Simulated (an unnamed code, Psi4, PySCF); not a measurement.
Molecule: cyclopropene, C$_{3}$H$_{4}$, charge 0, multiplicity 1. SMILES: C1=CC1
Structure (B3LYP-D3(BJ)/def2-TZVP (unnamed code) minimum search):
```
C
H 1 1.0889
H 1 1.0889 2 113.66
C 1 1.5050 2 119.64 3 150.54
C 4 1.2868 1 64.69 2 105.61
H 5 1.0750 4 149.73 1 180.00
H 4 1.0750 5 149.73 6 0.00
```
Charge 0, spin multiplicity 1.

B3LYP/6-31G* beside other levels, property by property. Conventions: atomisation electronic, to ground-state atoms; valence correlation only; 6-31G* and kin with 6d, 5d where marked; no dispersion term unless named; open shells spin-unrestricted; non-relativistic; no spin-orbit coupling. Basis-set limits of correlation are two-point, X^-3; Hartree-Fock from the larger set. The bracket is a focal-point correction in the basis named. First-principles rows: single points at B3LYP-D3(BJ) geometries (unnamed code), with unscaled harmonic terms from B3LYP/6-31G* at its own minima, enthalpies of formation by atomisation with measured atoms. Sets without +, aug- or the D of def2-TZVPD hold no diffuse functions, which anions need.

Measured values: Active Thermochemical Tables 1.112 (ions: stationary electron), as tabulated in the package chemicals; NIST CCCBDB, as tabulated in the package chemicals; they hold spin-orbit and core effects, anharmonicity. Coupled cluster (unnamed code) is a level with limits of its own, used here on species with T1 under 0.025 (0.045 for open shells) and stable references: RI-MP2/CBS(aug-cc-pVTZ,aug-cc-pVQZ)+[CCSD(T)-MP2]/aug-cc-pVTZ.

```json
[
 {"property": "size of the dipole moment (D)", "B3LYP/6-31G* (unnamed code)": "0.52", "B3LYP/STO-3G (unnamed code)": "0.46", "M06-2X/6-31G* (5d) (PySCF)": "0.53", "wB97X-D/6-31G* (Psi4)": "0.53", "to compare with": "0.45 measured"},
 {"property": "deprotonation enthalpy (C-H bond) at 298 K, to [C-]1=CC1 + H+ (kcal/mol)", "B3LYP/6-31G* (unnamed code)": "403.2", "B3LYP/STO-3G (unnamed code)": "476.0", "M06-2X/6-31G* (5d) (PySCF)": "400.0", "wB97X-D/6-31G* (Psi4)": "403.2", "to compare with": "385.7 coupled cluster"},
 {"property": "enthalpy of formation at 298 K (kcal/mol)", "B3LYP/6-31G* (unnamed code)": "72.6", "B3LYP/STO-3G (unnamed code)": "-35.9", "M06-2X/6-31G* (5d) (PySCF)": "64.5", "wB97X-D/6-31G* (Psi4)": "70.4", "to compare with": "67.9 measured"},
 {"property": "atomisation energy (kcal/mol)", "B3LYP/6-31G* (unnamed code)": "677.0", "B3LYP/STO-3G (unnamed code)": "785.6", "M06-2X/6-31G* (5d) (PySCF)": "685.1", "wB97X-D/6-31G* (Psi4)": "679.3", "to compare with": "679.7 coupled cluster"}
]
```

As the rows show:
- size of the dipole moment: B3LYP/6-31G* lies 0.07 D above the measured value.
- deprotonation enthalpy (C-H bond) at 298 K, to [C-]1=CC1 + H+: B3LYP/6-31G* lies 17.5 kcal/mol above coupled cluster.
- enthalpy of formation at 298 K: B3LYP/6-31G* lies 4.7 kcal/mol above the measured value.
- atomisation energy: B3LYP/6-31G* lies 2.7 kcal/mol below coupled cluster.

The properties are those with a value to compare with, at most eight drawn at random. No case is left out for the size of its miss. Left out are saddle points of the reference geometry, anions that the best level run finds unbound, excited spin states, species near biochemistry, cases with under five habitual levels, runs that failed or whose electronic state is in doubt, and table entries that another table contradicts.
